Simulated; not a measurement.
**C₄H₉N: geometry optimisation**

The task: find the minimum of C₄H₉N nearest to the start.

Computed with an electronic-structure code. Level: RKS PBE0-D4/def2-SVP.

**1. Starting geometry**

SMILES `NC1CCC1`, 14 atoms, charge 0, spin multiplicity 1.

Atoms are counted from 1 here; the program's logs count them from 0.

Bond lengths: N1–C2 1.456 Å, N1–H6 1.030 Å, N1–H7 1.030 Å, C2–C3 1.551 Å, C2–C5 1.551 Å, C2–H8 1.121 Å, C3–C4 1.551 Å, C3–H9 1.109 Å, C3–H10 1.109 Å, C4–C5 1.551 Å, C4–H11 1.109 Å, C4–H12 1.108 Å, C5–H13 1.109 Å, C5–H14 1.109 Å. Angles: C2–N1–H6 109.3°, C2–N1–H7 109.3°, H6–N1–H7 104.8°, N1–C2–C3 116.5°, N1–C2–C5 116.5°, N1–C2–H8 114.5°, C3–C2–C5 88.3°, C3–C2–H8 109.0°, C5–C2–H8 109.0°, C2–C3–C4 88.5°, C2–C3–H9 118.5°, C2–C3–H10 109.1°, C4–C3–H9 118.6°, C4–C3–H10 111.6°, H9–C3–H10 109.1°, C3–C4–C5 88.3°, C3–C4–H11 112.0°, C3–C4–H12 117.6° and more.

Geometry (Å):

```
N    -1.19667    0.40749    1.45773
C    -0.60472   -0.21916    0.28444
C     0.88498   -0.63677    0.39923
C     1.10642   -0.09146   -1.03618
C    -0.20184    0.72706   -0.87708
H    -2.14800    0.72838    1.22784
H    -1.32803   -0.30246    2.19228
H    -1.19327   -1.07740   -0.13142
H     1.12156   -1.70047    0.60627
H     1.38228    0.00063    1.15885
H     1.00832   -0.88707   -1.80287
H     2.04171    0.46807   -1.23474
H    -0.88314    0.81513   -1.74791
H    -0.00271    1.73864   -0.46763
```

**2. Relaxation**

The input, input.yaml:

```yaml
crystal:
  periodic: [false, false, false]
  atoms:
    - { symbol: "N", position_ang: [-1.196665, 0.407492, 1.457734] }
    - { symbol: C, position_ang: [-0.60472, -0.219165, 0.28444] }
    - { symbol: C, position_ang: [0.884981, -0.636771, 0.399234] }
    - { symbol: C, position_ang: [1.10642, -0.091458, -1.03618] }
    - { symbol: C, position_ang: [-0.201838, 0.727059, -0.877077] }
    - { symbol: H, position_ang: [-2.148002, 0.728382, 1.227837] }
    - { symbol: H, position_ang: [-1.328031, -0.302464, 2.192279] }
    - { symbol: H, position_ang: [-1.193265, -1.077399, -0.131425] }
    - { symbol: H, position_ang: [1.121558, -1.700473, 0.606265] }
    - { symbol: H, position_ang: [1.382276, 0.000628, 1.158849] }
    - { symbol: H, position_ang: [1.008322, -0.887072, -1.802874] }
    - { symbol: H, position_ang: [2.041714, 0.468073, -1.234742] }
    - { symbol: H, position_ang: [-0.883135, 0.815132, -1.747912] }
    - { symbol: H, position_ang: [-0.002714, 1.738637, -0.467631] }
basis:
  gaussian: { orbitals: def2-SVP }
hamiltonian:
  xc: pbe0
  dispersion: d4
output:
  forces: true
relax:
  f_tol: 0.003
  max_steps: 120
```

Run with:

```console
> dft run input.yaml --threads 1 --pin off --max-ram 2560MiB --backend cpu --events-out ev --progress --plain --runs-dir out
```

Log, shortened:

```text
Warning: RAYON_NUM_THREADS=1 ignored (pool sized by the plan → 1); use --threads N
[...]
Functional definition: PBE0
[...]
1328 factors; integrals over basis functions are off by at most 3.2e-4 eV
[...]
mean field -5773.02792793 eV, -212.1548632525 hartree, gradient 2.5e-5 eV, S^2 0.000000; 0 other end points of the search recorded, 0 dependent functions left out
[...]
reference -5773.02795445 eV, -212.1548642272 hartree; 20, 20 occupied and 95, 95 virtual orbitals, 1328 factors
relax step   1: F+E_penalty+E_count = -5773.24288231 eV  Δ(F+E_penalty+E_count) = +0.000e0 eV  max|allowed force component| = 3.860e-1 eV/Å  Δτ_max = 0.0000 Å  (25 SCF iters, accepted)
[...]
relax step   7: F+E_penalty+E_count = -5773.26645000 eV  Δ(F+E_penalty+E_count) = -8.318e-6 eV  max|allowed force component| = 3.492e-3 eV/Å  Δτ_max = 0.0030 Å  (19 SCF iters, accepted)
[...]
relax step   8: F+E_penalty+E_count = -5773.26645088 eV  Δ(F+E_penalty+E_count) = -8.805e-7 eV  max|allowed force component| = 7.267e-4 eV/Å  Δτ_max = 0.0005 Å  (17 SCF iters, accepted)
1328 factors; integrals over basis functions are off by at most 3.0e-4 eV
[...]
mean field -5773.05050103 eV, -212.1556927987 hartree, gradient 1.6e-5 eV, S^2 0.000000; 1 other end points of the search recorded, 0 dependent functions left out
[...]
reference -5773.05052736 eV, -212.1556937661 hartree; 20, 20 occupied and 95, 95 virtual orbitals, 1328 factors
Total energy: -5773.26647721 eV, -212.1636297769 hartree
Atom 0 at    -1.201815     0.389964     1.443304 Å, force     0.000593    -0.000164    -0.000727 eV/Å
Atom 1 at    -0.599179    -0.217402     0.281321 Å, force    -0.000172    -0.000170     0.000017 eV/Å
Atom 2 at     0.880688    -0.625510     0.398294 Å, force     0.000104     0.000157    -0.000003 eV/Å
Atom 3 at     1.096467    -0.094757    -1.031176 Å, force    -0.000655     0.000050     0.000618 eV/Å
Atom 4 at    -0.196161     0.726023    -0.866617 Å, force     0.000162     0.000082     0.000040 eV/Å
Atom 5 at    -2.139610     0.720232     1.217993 Å, force     0.000161     0.000019    -0.000184 eV/Å
Atom 6 at    -1.322071    -0.306041     2.178435 Å, force     0.000228    -0.000041    -0.000138 eV/Å
Atom 7 at    -1.175281    -1.070213    -0.139432 Å, force     0.000007    -0.000012    -0.000077 eV/Å
Atom 8 at     1.119168    -1.678643     0.613284 Å, force    -0.000139    -0.000253     0.000250 eV/Å
Atom 9 at     1.374384     0.016197     1.144543 Å, force     0.000145     0.000090     0.000144 eV/Å
Atom 10 at     0.984664    -0.889412    -1.785072 Å, force    -0.000128    -0.000241    -0.000137 eV/Å
Atom 11 at     2.028143     0.450492    -1.241746 Å, force     0.000046     0.000224     0.000193 eV/Å
Atom 12 at    -0.874385     0.823425    -1.728422 Å, force    -0.000373     0.000051    -0.000036 eV/Å
Atom 13 at     0.011890     1.726246    -0.455911 Å, force     0.000020     0.000206     0.000040 eV/Å
Dipole moment:    -0.202956    -0.181328    -0.021000 e Å
```

It took 50 s on 1 thread of Arm Neoverse V1, shared host; peak memory 0.26 GiB.

Energy and force along the way:

```tsv
step	energy from step 1 (eV)	largest force component (eV/Å)
1	0.0000	0.3860
2	-0.0205	0.1710
3	-0.0232	0.0418
4	-0.0234	0.0228
5	-0.0235	0.0085
6	-0.0236	0.0059
7	-0.0236	0.0035
8	-0.0236	0.0007
```

Bonds that changed most:

```tsv
bond	before (Å)	after (Å)	change (Å)
N1–C2	1.456	1.443	-0.013
C2–C3	1.551	1.540	-0.012
C2–C5	1.551	1.540	-0.012
C4–C5	1.551	1.540	-0.011
C3–C4	1.551	1.540	-0.011
N1–H6	1.030	1.019	-0.011
N1–H7	1.030	1.019	-0.011
C2–H8	1.121	1.112	-0.009
```

**3. Summary of results**

```
             quantity      value
        energy gained  0.0236 eV
root mean square move    0.020 Å
        dipole moment     1.31 D
```

What this shows: Bond lengths: N1–C2 1.443 Å, N1–H6 1.019 Å, N1–H7 1.019 Å, C2–C3 1.540 Å, C2–C5 1.540 Å, C2–H8 1.112 Å, C3–C4 1.540 Å, C3–H9 1.101 Å, C3–H10 1.101 Å, C4–C5 1.540 Å, C4–H11 1.101 Å, C4–H12 1.100 Å, C5–H13 1.101 Å, C5–H14 1.101 Å. Angles: C2–N1–H6 110.0°, C2–N1–H7 110.0°, H6–N1–H7 105.8°, N1–C2–C3 116.9°, N1–C2–C5 116.9°, N1–C2–H8 114.3°, C3–C2–C5 88.1°, C3–C2–H8 108.9°, C5–C2–H8 108.9°, C2–C3–C4 88.4°, C2–C3–H9 118.5°, C2–C3–H10 109.1°, C4–C3–H9 118.7°, C4–C3–H10 111.4°, H9–C3–H10 109.1°, C3–C4–C5 88.1°, C3–C4–H11 111.9°, C3–C4–H12 117.9° and more. No frequencies were computed here.
